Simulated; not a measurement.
Reaction: C3H6 (SMILES C=CC) → C3H6 (SMILES C1CC1)
Each species at its own B3LYP-D3(BJ)/def2-TZVP minimum.

Total energies in hartree. Open shells are spin-unrestricted; no spin-orbit coupling. Correlated methods leave the cores frozen. No relativity.

```tsv
species	HF/cc-pVTZ	CCSD(T)/cc-pVTZ	HF/cc-pVQZ	CCSD(T)/cc-pVQZ	CCSD(T)/cc-pVDZ	CCSDT(Q)/cc-pVDZ
1: C3H6 (SMILES C=CC)	-117.11649	-117.68229	-117.12419	-117.71699	-117.55627	-117.55799
2: C3H6 (SMILES C1CC1)	-117.10117	-117.67025	-117.10867	-117.70489	-117.54307	-117.54454
```

Q: Work out the isomerisation energy (enthalpy at 298 K, B3LYP-D3(BJ) rigid-rotor harmonic-oscillator terms) in kcal/mol: take Hartree-Fock from cc-pVQZ, extrapolate the CCSD(T) correlation energy as X^-3 (X = 3, 4), and add CCSDT(Q) - CCSD(T) in cc-pVDZ. The further terms named in the bracket sum to +0.00100 hartree. 1 hartree = 627.51 kcal/mol.

A: 
Species 1: correlation (64·(-0.59280) - 27·(-0.56580))/37 = -0.61250; step -0.00172; E1 = -117.12419 + (-0.61250) + (-0.00172) = -117.73841
Species 2: correlation (64·(-0.59622) - 27·(-0.56908))/37 = -0.61602; step -0.00147; E2 = -117.10867 + (-0.61602) + (-0.00147) = -117.72616
-1·E1 +1·E2 +0.00100 = 0.01325 hartree = 8.3 kcal/mol. From measured enthalpies of formation at 298 K: 8.0 kcal/mol (Active Thermochemical Tables 1.112 (ions: stationary electron), as tabulated in the package chemicals). The calculations leave out spin-orbit terms. The composite differs from it by +0.4 kcal/mol; core, relativistic and spin-orbit terms are not in it.
